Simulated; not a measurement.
C4⁻. Charge -1, multiplicity 2. Geometry PBE-D4/def2-TZVP, that of the neutral singlet.

```xyz
4

C    -0.240   -0.556    0.447
C     0.240    0.556   -0.447
C    -0.508   -0.571   -0.984
C     0.507    0.571    0.984
```

At PBE-D4/def2-TZVPD, r2SCAN-D4/def2-TZVPD the highest occupied level of the charge -1 doublet lies above zero (up to 0.63 eV). Its loss leaves the charge 0 singlet, which lies 2.70 eV higher (vertical, at PBE-D4/def2-TZVPD), but this difference is unsure: the singlet is doubtful (at the level of its geometry, restricted singlet, unstable towards broken spin symmetry). The structure comes from a short search, and lower isomers may exist.

Q: Estimate the α-spin orbital energies around the gap (eV) with PBE-D4/def2-TZVPD, r2SCAN-D4/def2-TZVPD, PBE0-D4/def2-TZVPD.

A: 
```json
{"orbital": "HOMO−5", "PBE-D4/def2-TZVPD": "-4.95", "r2SCAN-D4/def2-TZVPD": "-5.26", "PBE0-D4/def2-TZVPD": "-6.31"}
{"orbital": "HOMO−4", "PBE-D4/def2-TZVPD": "-3.50", "r2SCAN-D4/def2-TZVPD": "-3.87", "PBE0-D4/def2-TZVPD": "-5.03"}
{"orbital": "HOMO−3", "PBE-D4/def2-TZVPD": "-3.42", "r2SCAN-D4/def2-TZVPD": "-3.76", "PBE0-D4/def2-TZVPD": "-4.84"}
{"orbital": "HOMO−2", "PBE-D4/def2-TZVPD": "-0.94", "r2SCAN-D4/def2-TZVPD": "-1.24", "PBE0-D4/def2-TZVPD": "-2.17"}
{"orbital": "HOMO−1", "PBE-D4/def2-TZVPD": "-0.39", "r2SCAN-D4/def2-TZVPD": "-0.66", "PBE0-D4/def2-TZVPD": "-1.74"}
{"orbital": "HOMO", "PBE-D4/def2-TZVPD": "0.63", "r2SCAN-D4/def2-TZVPD": "0.29", "PBE0-D4/def2-TZVPD": "-0.43"}
{"orbital": "LUMO", "PBE-D4/def2-TZVPD": "2.64", "r2SCAN-D4/def2-TZVPD": "3.03", "PBE0-D4/def2-TZVPD": "3.87"}
{"orbital": "LUMO+1", "PBE-D4/def2-TZVPD": "4.24", "r2SCAN-D4/def2-TZVPD": "4.61", "PBE0-D4/def2-TZVPD": "4.94"}
{"orbital": "LUMO+2", "PBE-D4/def2-TZVPD": "4.47", "r2SCAN-D4/def2-TZVPD": "5.27", "PBE0-D4/def2-TZVPD": "4.97"}
{"orbital": "LUMO+3", "PBE-D4/def2-TZVPD": "5.12", "r2SCAN-D4/def2-TZVPD": "5.77", "PBE0-D4/def2-TZVPD": "5.73"}
{"orbital": "LUMO+4", "PBE-D4/def2-TZVPD": "5.25", "r2SCAN-D4/def2-TZVPD": "5.86", "PBE0-D4/def2-TZVPD": "5.89"}
{"orbital": "LUMO+5", "PBE-D4/def2-TZVPD": "5.55", "r2SCAN-D4/def2-TZVPD": "6.20", "PBE0-D4/def2-TZVPD": "6.18"}
{"orbital": "β HOMO", "PBE-D4/def2-TZVPD": "-0.11", "r2SCAN-D4/def2-TZVPD": "-0.34", "PBE0-D4/def2-TZVPD": "-1.40"}
{"orbital": "β LUMO", "PBE-D4/def2-TZVPD": "2.06", "r2SCAN-D4/def2-TZVPD": "2.65", "PBE0-D4/def2-TZVPD": "3.27"}
```

Wall times with 4 atoms in the input: PBE-D4/def2-TZVPD single point, 1.1 s; PBE0-D4/def2-TZVPD single point, 1.4 s; r2SCAN-D4/def2-TZVPD single point, 2.5 s. They ran on 4 threads of Arm Neoverse V1. Launch command: `dft run in.yaml --threads 4 --pin off --events-out ev --progress --plain --max-ram 3916MiB`. This isn't a like-for-like benchmark. The hosts were shared, and the program was a development build.
